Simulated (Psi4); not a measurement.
# S2 (sulfur dimer): U-r2SCAN/cc-pVTZ

Aim: the vertical ionisation energy of S2 (sulfur dimer) at U-r2SCAN/cc-pVTZ, from 2 runs. 

The calculation is run with Psi4 1.11.

10 further runs of the same task are left out: 8 that didn't finish, 2 set aside as unsound or not needed.

### Step 1. The system as given

S2: 2 atoms, total charge 0, spin state triplet. As SMILES, `S=S`. The bond length is the measured one.

Bond lengths: S1–S2 1.889 Å.

### Step 2. The energy at U-r2SCAN/cc-pVTZ

Input file run.py:

```python
import numpy as np
from ase.calculators.psi4 import Psi4
from ase import Atoms

mol = Atoms(['S', 'S'], positions=[
    [0.000000, 0.000000, 0.000000],
    [0.000000, 0.000000, 1.889200],
])
calc = Psi4(atoms=mol, method='r2scan', basis='cc-pVTZ', memory='1600MB', num_threads=1, charge=0, multiplicity=3, label='psi4-calc', reference='uks')
calc.psi4.set_options({'puream': True, 'e_convergence': 1e-09, 'd_convergence': 1e-08, 'scf_type': 'pk', 'dft_radial_points': 99, 'dft_spherical_points': 590, 'maxiter': 100})
mol.calc = calc

print(f'energy: {mol.get_potential_energy():.6f} eV')
```

On the command line:

```sh
$ python run.py
```

psi4-calc.dat:

```text
[...]
  Running in c1 symmetry.
[...]
  Nuclear repulsion =   71.707265472962106
[...]
  Multiplicity = 3
[...]
  Nalpha       = 17
  Nbeta        = 15
[...]
    Number of basis functions: 68
[...]
   @UKS iter   1:  -796.31133383489919   -1.28526e-01   4.84349e-03 DIIS/ADIIS
[...]
   @UKS iter   9:  -796.35248862690185   -1.20508e-11   6.60082e-09 DIIS
[...]
   @S^2 Observed:                2.010423132E+00
[...]
    Orbital Energies [Eh]
    ---------------------
    Alpha Occupied:
       1A    -88.618849     2A    -88.618835     3A     -7.906986
       4A     -7.906817     5A     -5.851723     6A     -5.851421
       7A     -5.851421     8A     -5.851350     9A     -5.851350
      10A     -5.850868    11A     -0.807161    12A     -0.600487
      13A     -0.379289    14A     -0.356437    15A     -0.356437
      16A     -0.225957    17A     -0.225957
    Alpha Virtual:
      18A     -0.027223    19A      0.165285    20A      0.202291
      21A      0.202291    22A      0.234665    23A      0.234696
      24A      0.247437    25A      0.288191    26A      0.296511
[...]
  @UKS Final Energy:  -796.35248862690185
   => Energetics <=
    Nuclear Repulsion Energy =             71.7072654729621064
    One-Electron Energy =               -1242.1070066549739295
    Two-Electron Energy =                 425.3327914666831475
    DFT Exchange-Correlation Energy =     -51.2855389115731413
    Empirical Dispersion Energy =           0.0000000000000000
    VV10 Nonlocal Energy =                  0.0000000000000000
    Total Energy =                       -796.3524886269018452
[...]
 Multipole Moments:
 ------------------------------------------------------------------------------------
     Multipole            Electronic (a.u.)      Nuclear  (a.u.)        Total (a.u.)
 ------------------------------------------------------------------------------------
 L = 1.  Multiply by 2.5417464519 to convert [e a0] to [Debye]
 Dipole X            :         -0.0000000            0.0000000           -0.0000000
 Dipole Y            :          0.0000000            0.0000000            0.0000000
 Dipole Z            :         -0.0000000            0.0000000           -0.0000000
 Magnitude           :                                                    0.0000000
[...]
```

The script printed:

```text
energy: -21669.854979 eV
```

It took 23 s on 1 thread of AMD EPYC 7R43 (Zen 3), shared host; peak memory 0.97 GiB.

### Step 3. The doublet cation: energy and forces at U-r2SCAN/cc-pVTZ

Input file calc.py:

```python
import psi4

psi4.set_memory(1600000000)
psi4.set_num_threads(1)
psi4.set_output_file('psi4.out', False)

m = psi4.geometry("""
1 2
S
S 1 1.8892
symmetry c1
no_reorient
no_com
""")

options = {'reference': 'uks', 'puream': True, 'e_convergence': 1e-09, 'd_convergence': 1e-08, 'scf_type': 'pk', 'dft_radial_points': 99, 'dft_spherical_points': 590, 'maxiter': 100}
psi4.set_options(options)

e_tot = psi4.gradient('r2scan/cc-pVTZ', molecule=m)
print('gradient / Eh bohr^-1')
print(e_tot.np.round(6))
for k, v in sorted(psi4.core.scalar_variables().items()):
    print(f'{k:45s} {v:18.10f}')
```

On the command line:

```sh
$ python calc.py
```

psi4.out:

```text
[...]
  Running in c1 symmetry.
[...]
  Nuclear repulsion =   71.707265472962106
[...]
  Multiplicity = 2
[...]
  Nalpha       = 16
  Nbeta        = 15
[...]
    Number of basis functions: 68
[...]
   @UKS iter   1:  -795.98478200652573    1.98026e-01   3.09334e-03 ADIIS/DIIS
[...]
   @UKS iter   9:  -795.99602830279616   -4.32010e-12   3.88637e-09 DIIS
[...]
   @S^2 Observed:                7.556789399E-01
[...]
    Orbital Energies [Eh]
    ---------------------
    Alpha Occupied:
       1A    -88.948716     2A    -88.948702     3A     -8.231219
       4A     -8.231053     5A     -6.178133     6A     -6.178064
       7A     -6.174450     8A     -6.173643     9A     -6.173608
      10A     -6.173573    11A     -1.098651    12A     -0.882184
      13A     -0.661378    14A     -0.634182    15A     -0.629714
      16A     -0.500231
    Alpha Virtual:
      17A     -0.486180    18A     -0.293423    19A     -0.085495
      20A     -0.056987    21A     -0.051388    22A     -0.028801
      23A     -0.024582    24A      0.047150    25A      0.069270
[...]
  @UKS Final Energy:  -795.99602830279616
   => Energetics <=
    Nuclear Repulsion Energy =             71.7072654729621064
    One-Electron Energy =               -1232.1370055819943445
    Two-Electron Energy =                 415.3622384344747616
    DFT Exchange-Correlation Energy =     -50.9285266282386218
    Empirical Dispersion Energy =           0.0000000000000000
    VV10 Nonlocal Energy =                  0.0000000000000000
    Total Energy =                       -795.9960283027961623
[...]
 Multipole Moments:
 ------------------------------------------------------------------------------------
     Multipole            Electronic (a.u.)      Nuclear  (a.u.)        Total (a.u.)
 ------------------------------------------------------------------------------------
 L = 1.  Multiply by 2.5417464519 to convert [e a0] to [Debye]
 Dipole X            :         -0.0000000            0.0000000           -0.0000000
 Dipole Y            :         -0.0000000            0.0000000           -0.0000000
 Dipole Z            :         -0.0000001           -0.0000000           -0.0000001
 Magnitude           :                                                    0.0000001
[...]
  -Total Gradient:
     Atom            X                  Y                   Z
    ------   -----------------  -----------------  -----------------
       1        0.000000000000    -0.000000000000    -0.040535117043
       2        0.000000000000    -0.000000000001     0.040535117063
[...]
```

The script printed:

```text
gradient / Eh bohr^-1
[[ 0.       -0.       -0.040535]
 [ 0.       -0.        0.040535]]
CURRENT ENERGY                                   -795.9960283028
CURRENT REFERENCE ENERGY                         -795.9960283028
DD SOLVATION ENERGY                                 0.0000000000
DFT FUNCTIONAL TOTAL ENERGY                      -795.9960283028
DFT TOTAL ENERGY                                 -795.9960283028
DFT VV10 ENERGY                                     0.0000000000
DFT XC ENERGY                                     -50.9285266282
GRID ELECTRONS ALPHA                               16.0000001169
GRID ELECTRONS BETA                                15.0000001128
GRID ELECTRONS TOTAL                               31.0000002297
NUCLEAR REPULSION ENERGY                           71.7072654730
ONE-ELECTRON ENERGY                             -1232.1370055820
PCM POLARIZATION ENERGY                             0.0000000000
PE ENERGY                                           0.0000000000
SCF ITERATION ENERGY                             -795.9960283028
SCF ITERATIONS                                      9.0000000000
SCF TOTAL ENERGY                                 -795.9960283028
TWO-ELECTRON ENERGY                               415.3622384345
XC GRID RADIAL POINTS                              99.0000000000
XC GRID SPHERICAL POINTS                          590.0000000000
XC GRID TOTAL POINTS                           105808.0000000000
```

It took 47 s on 1 thread of AMD EPYC 7R43 (Zen 3), shared host; peak memory 0.93 GiB.

### Step 4. Results

Level: U-r2SCAN/cc-pVTZ.

| quantity | value |
| --- | --- |
| triplet S2: total energy | -796.35249 Eh |
| triplet S2: dipole moment | 0.00 D |
| triplet S2: HOMO energy (highest over α and β) | -6.15 eV |
| triplet S2: LUMO energy (lowest over α and β) | -4.25 eV |
| triplet S2: ⟨S²⟩ | 2.010 |
| doublet cation: total energy | -795.99603 Eh |
| doublet cation: HOMO energy (highest over α and β) | -13.61 eV |
| doublet cation: LUMO energy (lowest over α and β) | -13.23 eV |
| doublet cation: ⟨S²⟩ | 0.756 |
| doublet cation: largest force on an atom | 2.084 eV/Å |
| vertical ionisation energy (to the doublet cation) | 9.700 eV |

In words: The vertical ionisation energy comes to 9.70 eV (936 kJ/mol).
